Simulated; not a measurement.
**Strength of the C–C bond: C4H8O2 → C3H5O + CH3O**

Species: C4H8O2 (2-(vinyloxy)ethanol) `C=COCCO`, singlet; C3H5O `[CH2]OC=C`, doublet; CH3O (hydroxymethyl radical) `[CH2]O`, doublet. 

Shapes, held fixed at every level: PBE0-D4/def2-TZVP. Flexible molecules stand in one conformer, not always the lowest. Programs: an electronic-structure code. Electronic energies: no zero-point or thermal term.

Q: Estimate ΔE of this reaction.

A: The highest level, CCSD(T)/CBS estimate, gives ΔE = +392.0 kJ/mol; the levels span +272.4 to +409.4. The column of differences is taken from that level and isn't an error. Hartree–Fock misses the correlation of the pair that is broken and comes out low. No measured value is set beside it here. Open shells run unrestricted unless RO is named. The CBS estimate extrapolates MP2 from def2-TZVPP and def2-QZVPP and adds CCSD(T) − MP2 in the triple-zeta set, cores frozen.

```json
{"level": "HF/def2-TZVPP", "kind": "Hartree–Fock", "ΔE (kJ/mol)": "+272.4", "less CCSD(T)/CBS estimate": "-119.6"}
{"level": "PBE0-D4/def2-TZVPP", "kind": "global hybrid", "ΔE (kJ/mol)": "+372.0", "less CCSD(T)/CBS estimate": "-20.0"}
{"level": "wB97M-V/def2-TZVPP", "kind": "range-separated hybrid", "ΔE (kJ/mol)": "+385.7", "less CCSD(T)/CBS estimate": "-6.3"}
{"level": "B2PLYP/def2-TZVPP", "kind": "double hybrid", "ΔE (kJ/mol)": "+365.6", "less CCSD(T)/CBS estimate": "-26.4"}
{"level": "MP2/def2-TZVPP", "kind": "perturbation theory", "ΔE (kJ/mol)": "+409.4", "less CCSD(T)/CBS estimate": "+17.4"}
{"level": "CCSD(T)/def2-TZVPP", "kind": "coupled cluster or CI", "ΔE (kJ/mol)": "+385.5", "less CCSD(T)/CBS estimate": "-6.5"}
{"level": "CCSD(T)/CBS estimate", "kind": "coupled cluster or CI", "ΔE (kJ/mol)": "+392.0", "less CCSD(T)/CBS estimate": "0.0"}
```

Cost: 14 of the runs behind this (inputs of 5 to 14 atoms) took 1.1 to 88 s of wall time each (median 4.2 s), on 2 to 4 threads of AMD EPYC 7R13 (where recorded), plus one NVIDIA H100 GPU for 4 of the runs. Some hosts and some GPUs were shared, and the program was a development build.
